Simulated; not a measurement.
## fcc Ir

Computed with PBE (plane waves, PAW).

Settings: plane-wave cutoff 500 eV, 8×20×1 k mesh (along the axes of the cell as run), Fermi–Dirac smearing 0.1 eV, scalar-relativistic PAW data made under PBE.

Cell: relaxed at this level.

- surface energy of the (221) face: 2.62 J/m²
- work function of the (221) face: 5.19 eV

The slab of 18 atoms is relaxed and unreconstructed.

Spin–orbit coupling is not included.

The computed numbers hold no vibrational or temperature effects.

It cost roughly 2.2 core-hours of CPU time.
